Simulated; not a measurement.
An input meant for the cluster B2H⁺ (charge 1, singlet; atoms displaced at random, 0.08 Å in each coordinate).

```yaml
crystal:
  periodic: [false, false, false]
  atoms:
    - {symbol: B, position_ang: [0.010827, -0.043716, 0.054082]}
    - {symbol: B, position_ang: [0.518826, 0.131125, 1.200932]}
    - {symbol: H, position_ang: [-0.457600, -0.111071, -1.093640]}
basis:
  gaussian: {orbitals: cc-pVTZ}
total_charge: 1
hamiltonian: {xc: {name: M06-2X}, dispersion: d3bj}
scf: {omitted_lower_state_checks: [starts]}
output: {forces: true}
```

```sh
$ dft run in.yaml --threads 4 --pin off --events-out ev --progress --plain --max-ram 3916MiB
```

Shortened log:

```
Error: YAML parse error: error: line 10 column 19: hamiltonian.xc: no functional is named "M06-2X"; the names, which are not case-sensitive, are SVWN5, SPW92, PBE, PBE0, PBEsol, revPBE, revPBE0, RPBE, rPW86-PBE, HSE06, wPBEh, LC-wPBE, HISS, HF, BLYP, B3LYP, B3LYP5, BHLYP, CAM-B3LYP, r2SCAN, r2SCANh, r2SCAN0, r2SCAN50, B97, wB97, wB97X, wB97X-V, B97M-V, wB97M-V, B2PLYP, B2GP-PLYP, PBE0-DH, PBE-QIDH
 8 |   gaussian: {orbitals: cc-pVTZ}
 9 | total_charge: 1
10 | hamiltonian: {xc: {name: M06-2X}, dispersion: d3bj}
11 | scf: {omitted_lower_state_checks: [starts]}
12 | output: {forces: true}
```

Task: What is wrong with this run?

Result: The method's name isn't one that the program takes here. The program refused the input.

Time and hardware: the run behind this (3 atoms in its input) lasted 0.05 s of wall time on 4 threads of Arm Neoverse V2. The host was shared with other jobs. The program was a development build.
